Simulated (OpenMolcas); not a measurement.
# doublet [SiO2]+: a chain of runs

Wanted: the energy (UHF/STO-3G), then a single-point energy (CASSCF(3,3)/STO-3G), then a single-point energy (CASPT2(3,3)/STO-3G), then a single-point energy (SC-NEVPT2(3,3)/STO-3G), then the energy (MRCI(3,3)/STO-3G) of doublet [SiO2]+. 

Program for the calculation: OpenMolcas 26.06.

3 further runs of the same task are left out: 1 for a known fault of the program, 2 set aside as unsound or not needed.

### Step 1. Starting point

[SiO2]+ has 3 atoms, charge +1, and is taken as a doublet. As SMILES of the parent species, `O=[Si]=O`. The coordinates come from a PBE0-D4/def2-TZVP relaxation. That shape belongs to the parent species and isn't relaxed for this state.

Bond lengths: O1–Si2 1.506 Å, Si2–O3 1.506 Å. Angles: O1–Si2–O3 180.0°.

### Step 2. The energy at UHF/STO-3G (run 1)

coord.xyz reads:

```xyz
3

O      0.697730     1.229600     0.518760
Si    -0.000010     0.000000     0.000000
O     -0.697730    -1.229610    -0.518760
```

step1.input reads:

```
>>> EXPORT MOLCAS_PRINT=2
&GATEWAY
BASLIB=$CurrDir
COORD=coord.xyz
BASIS=STO-3G
GROUP=NoSym
&SEWARD
&SCF
UHF
CHARGE=1
SPIN=2
SCRAMBLE=0.25
PRORBITALS=1 1
```

The basis set STO-3G is read from a file made from the Basis Set Exchange's data (not shown).

On the command line:

```bash
$ export MOLCAS_MEM=1860
$ pymolcas step1.input > step1.log
```

Output:

```text
--- Start Module: gateway ---
[...]
--- Stop Module: gateway /rc=_RC_ALL_IS_WELL_ ---
--- Start Module: seward ---
[...]
      Basis functions           19
--- Stop Module: seward /rc=_RC_ALL_IS_WELL_ ---
--- Start Module: scf ---
[...]
       Convergence after  29 Iterations
[...]
::    Total SCF energy                               -432.9562311105
[...]
      Total spin, S                                     0.7148214790
[...]
      Total electronic charge=   29.000000
      Total            charge=    1.000000
[...]
      Dipole Moment (debye):
      Origin of the operator (angstrom)=   -0.0000   -0.0000    0.0000
                   X=  1.9071E-05               Y=  4.9540E-06               Z= -1.6333E-07           Total=  1.9704E-05
      Center of Charge (angstrom)
[...]
--- Stop Module: scf /rc=_RC_ALL_IS_WELL_ ---
[...]
```

Wall time 2.1 s (1 thread of Arm Neoverse V1, shared host); peak memory 0.37 GiB.

### Step 3. The energy at CASSCF(3,3)/STO-3G (run 2)

coord.xyz is that of step 2.

step2.inp reads:

```
&GATEWAY
BasLib = $CurrDir
Coord = coord.xyz
Basis = STO-3G
Group = NoSym
&SEWARD
&RASSCF
FileOrb = $CurrDir/step1.UnaOrb
Spin = 2
Nactel = 3 0 0
Inactive = 13
Ras2 = 3
OrbListing = Nothing
OrbAppear = Compact
```

The basis set STO-3G is read from a file made from the Basis Set Exchange's data (not shown).

On the command line:

```bash
$ export MOLCAS_MEM=1860
$ pymolcas step2.inp > step2.log
```

Output:

```text
--- Start Module: gateway ---
[...]
--- Stop Module: gateway /rc=_RC_ALL_IS_WELL_ ---
--- Start Module: seward ---
[...]
      Basis functions           19
--- Stop Module: seward /rc=_RC_ALL_IS_WELL_ ---
--- Start Module: rasscf ---
[...]
      Number of active orbitals                  3
[...]
      Spin quantum number                      0.5
[...]
      Active orbitals                            3
[...]
      Number of CSFs                             8
[...]
      Number of root(s) required                 1
[...]
      Convergence after  8 iterations
[...]
      printout of CI-coefficients larger than  0.05 for root  1
      energy=    -432.978841
      conf/sym  111     Coeff  Weight
             1  2u0  -0.92518 0.85595
             4  udu   0.28404 0.08068
             6  uud   0.16399 0.02689
             8  0u2  -0.19100 0.03648
      Natural orbitals and occupation numbers for root  1
      sym 1:   1.819474   1.000000   0.180526
      ************************************************************************************************************************
      *                                                    Final results                                                     *
[...]
::    RASSCF root number  1 Total energy:   -432.97884103
[...]
      Total electronic charge=   29.000000
      Total            charge=    1.000000
[...]
      Dipole Moment (debye):
      Origin of the operator (angstrom)=   -0.0000   -0.0000    0.0000
                   X=  4.3510E-05               Y= -1.4927E-05               Z= -6.1240E-06           Total=  4.6405E-05
      Center of Charge (angstrom)
[...]
--- Stop Module: rasscf /rc=_RC_ALL_IS_WELL_ ---
[...]
```

It took 1.7 s on 1 thread of Arm Neoverse V1, shared host; peak memory 0.37 GiB.

### Step 4. The energy at CASPT2(3,3)/STO-3G (run 3)

coord.xyz is that of step 3.

step3.inp reads:

```
* O2Si CASPT2
>>> EXPORT MOLCAS_PRINT=2

&GATEWAY
 BasLib=$CurrDir
 Coord=coord.xyz
 Basis=STO-3G
 Group=NoSym

&SEWARD

&RASSCF
 FileOrb=$CurrDir/step2.RasOrb
 Spin=2
 Nactel=3 0 0
 Inactive=13
 Ras2=3
 OrbListing=Nothing
 OrbAppear=Compact

&CASPT2
 Imaginary=0.1
 Frozen=7
```

The basis set STO-3G is read from a file made from the Basis Set Exchange's data (not shown).

On the command line:

```bash
$ export MOLCAS_MEM=1860
$ pymolcas step3.inp > step3.log
```

Output:

```text
--- Start Module: gateway ---
[...]
--- Stop Module: gateway /rc=_RC_ALL_IS_WELL_ ---
[...]
      Basis functions           19
[...]
--- Start Module: rasscf ---
[...]
      Number of active orbitals                  3
[...]
      Spin quantum number                      0.5
[...]
      Active orbitals                            3
[...]
      Number of CSFs                             8
[...]
      Number of root(s) required                 1
[...]
      Convergence after  4 iterations
[...]
      printout of CI-coefficients larger than  0.05 for root  1
      energy=    -432.978841
      conf/sym  111     Coeff  Weight
             1  2u0  -0.92518 0.85595
             4  udu   0.28404 0.08068
             6  uud   0.16399 0.02689
             8  0u2  -0.19100 0.03648
      Natural orbitals and occupation numbers for root  1
      sym 1:   1.819474   1.000000   0.180526
      ************************************************************************************************************************
      *                                                    Final results                                                     *
[...]
::    RASSCF root number  1 Total energy:   -432.97884103
[...]
      Total electronic charge=   29.000000
      Total            charge=    1.000000
[...]
      Dipole Moment (debye):
      Origin of the operator (angstrom)=   -0.0000   -0.0000    0.0000
                   X=  4.8510E-05               Y= -1.8505E-05               Z= -6.9589E-06           Total=  5.2384E-05
      Center of Charge (angstrom)
[...]
--- Stop Module: rasscf /rc=_RC_ALL_IS_WELL_ ---
--- Start Module: caspt2 ---
[...]
 ###    WARNING: User changed nr of frozen orbitals.                         ###
 ###############################################################################
[...]
      E2 (Variational):          -0.1156648847
      Total energy:            -433.0945059160
[...]
      Reference weight:           0.92745
[...]
::    CASPT2 Root  1     Total energy:   -433.09450592
[...]
--- Stop Module: caspt2 /rc=_RC_ALL_IS_WELL_ ---
[...]
```

Wall time 1.8 s (1 thread of Arm Neoverse V1, shared host); peak memory 0.37 GiB.

### Step 5. The energy at SC-NEVPT2(3,3)/STO-3G (run 4)

coord.xyz is that of step 4.

step4.inp reads:

```
&GATEWAY
  BasLib=$CurrDir
  Coord=coord.xyz
  Basis=STO-3G
  Group=NoSym

&SEWARD

&RASSCF
  FileOrb=$CurrDir/step2.RasOrb
  Spin=2
  Nactel=3 0 0
  Inactive=13
  Ras2=3
  OrbListing=Nothing
  OrbAppear=Compact

&CASPT2
  SC-NEVPT2
  Frozen=7
```

The basis set STO-3G is read from a file made from the Basis Set Exchange's data (not shown).

On the command line:

```bash
$ export MOLCAS_MEM=1860
$ pymolcas step4.inp > step4.log
```

Output:

```text
--- Start Module: gateway ---
[...]
--- Stop Module: gateway /rc=_RC_ALL_IS_WELL_ ---
[...]
      Basis functions           19
[...]
--- Start Module: rasscf ---
[...]
      Number of active orbitals                  3
[...]
      Spin quantum number                      0.5
[...]
      Active orbitals                            3
[...]
      Number of CSFs                             8
[...]
      Number of root(s) required                 1
[...]
      Convergence after  4 iterations
[...]
      printout of CI-coefficients larger than  0.05 for root  1
      energy=    -432.978841
      conf/sym  111     Coeff  Weight
             1  2u0  -0.92518 0.85595
             4  udu   0.28404 0.08068
             6  uud   0.16399 0.02689
             8  0u2  -0.19100 0.03648
      Natural orbitals and occupation numbers for root  1
      sym 1:   1.819474   1.000000   0.180526
      ************************************************************************************************************************
      *                                                    Final results                                                     *
[...]
::    RASSCF root number  1 Total energy:   -432.97884103
[...]
      Total electronic charge=   29.000000
      Total            charge=    1.000000
[...]
      Dipole Moment (debye):
      Origin of the operator (angstrom)=   -0.0000   -0.0000    0.0000
                   X=  4.8510E-05               Y= -1.8505E-05               Z= -6.9589E-06           Total=  5.2384E-05
      Center of Charge (angstrom)
[...]
--- Stop Module: rasscf /rc=_RC_ALL_IS_WELL_ ---
--- Start Module: caspt2 ---
[...]
 ###    WARNING: User changed nr of frozen orbitals.                         ###
 ###############################################################################
[...]
      E2 (Variational):          -0.1158924691
[...]
      E2 (Variational):          -0.1150013880
      Total energy:            -433.0938424192
[...]
      Reference weight:           0.92861
[...]
::    SC-NEVPT2 Root  1     Total energy:   -433.09384242
[...]
--- Stop Module: caspt2 /rc=_RC_ALL_IS_WELL_ ---
[...]
```

Run time: 1.8 s. Hardware: 1 thread of Arm Neoverse V1, shared host; peak memory 0.37 GiB.

### Step 6. The energy at MRCI(3,3)/STO-3G (run 5)

coord.xyz is that of step 5.

step5.input reads:

```
&GATEWAY
 BasLib=$CurrDir
 Coord=coord.xyz
 Basis=STO-3G
 Group=NoSym

&SEWARD

&RASSCF
 FileOrb=$CurrDir/step2.RasOrb
 Spin=2
 Nactel=3 0 0
 Inactive=13
 Ras2=3
 OrbListing=Nothing
 OrbAppear=Compact

&MOTRA
 LumOrb
 Frozen=7

&GUGA
 Electrons=15
 Spin=2
 Inactive=6
 Active=3
 CIAll=1

&MRCI
 SDCI
```

The basis set STO-3G is read from a file made from the Basis Set Exchange's data (not shown).

On the command line:

```bash
$ export MOLCAS_MEM=1860
$ pymolcas step5.input > step5.log
```

Output:

```text
--- Start Module: gateway ---
[...]
--- Stop Module: gateway /rc=_RC_ALL_IS_WELL_ ---
[...]
      Basis functions           19
[...]
      Number of active orbitals                  3
[...]
      Spin quantum number                      0.5
[...]
      Active orbitals                            3
[...]
      Number of CSFs                             8
[...]
      Number of root(s) required                 1
[...]
      Convergence after  4 iterations
[...]
      printout of CI-coefficients larger than  0.05 for root  1
      energy=    -432.978841
      conf/sym  111     Coeff  Weight
             1  2u0  -0.92518 0.85595
             4  udu   0.28404 0.08068
             6  uud   0.16399 0.02689
             8  0u2  -0.19100 0.03648
      Natural orbitals and occupation numbers for root  1
      sym 1:   1.819474   1.000000   0.180526
      ************************************************************************************************************************
      *                                                    Final results                                                     *
[...]
::    RASSCF root number  1 Total energy:   -432.97884103
[...]
      Dipole Moment (debye):
      Origin of the operator (angstrom)=   -0.0000   -0.0000    0.0000
                   X=  4.8510E-05               Y= -1.8505E-05               Z= -6.9589E-06           Total=  5.2384E-05
      Center of Charge (angstrom)
[...]
      *** WARNING: Default frozen orbitals is overwritten by user input.
      *** Default values:   4
[...]
--- Start Module: guga ---
[...]
--- Stop Module: guga /rc=_RC_ALL_IS_WELL_ ---
--- Start Module: mrci ---
[...]
       (But an ACPF correction will be computed)
       USE THE DEFAULT ACPF G-VALUE GFAC=  0.13333333333333333
[...]
                      CI ENERGY:  -433.12154572
[...]
                ACPF CORRECTION:    -0.01997064
[...]
      Total electronic charge=   29.000000
      Total            charge=    1.000000
[...]
     ACPF CORRECTION:     -0.01997064
[...]
  CI State   1     Total energy:   -433.12154572     QDav:     -0.02355007     QACPF:     -0.01997064
[...]
--- Stop Module: mrci /rc=_RC_ALL_IS_WELL_ ---
[...]
```

Run time: 2.2 s. Hardware: 1 thread of Arm Neoverse V1, shared host; peak memory 0.37 GiB.

### Step 7. What came out

| quantity | value |
| --- | --- |
| run 1, UHF/STO-3G: total energy | -432.95623 Eh |
| run 1, UHF/STO-3G: HOMO energy (highest over α and β) | -17.28 eV |
| run 1, UHF/STO-3G: LUMO energy (lowest over α and β) | -2.57 eV |
| run 1, UHF/STO-3G: ⟨S²⟩ | 1.226 |
| run 2, CASSCF(3,3)/STO-3G: total energy | -432.97884 Eh |
| run 3, CASPT2(3,3)/STO-3G: total energy | -433.09451 Eh |
| run 4, SC-NEVPT2(3,3)/STO-3G: total energy | -433.09384 Eh |
| run 5, MRCI(3,3)/STO-3G: total energy | -433.12155 Eh |

⟨S²⟩ (run 1, UHF/STO-3G) is 1.23 where a pure doublet has 0.75: the reference is spin-contaminated. Mulliken charges (run 2, CASSCF(3,3)/STO-3G) run from -0.14 on O1 to +1.28 on Si2; they depend strongly on the basis. Mulliken charges (run 3, CASPT2(3,3)/STO-3G) of the CASSCF density run from -0.14 on O1 to +1.28 on Si2; they depend strongly on the basis. Mulliken charges (run 4, SC-NEVPT2(3,3)/STO-3G) of the CASSCF density run from -0.14 on O1 to +1.28 on Si2.
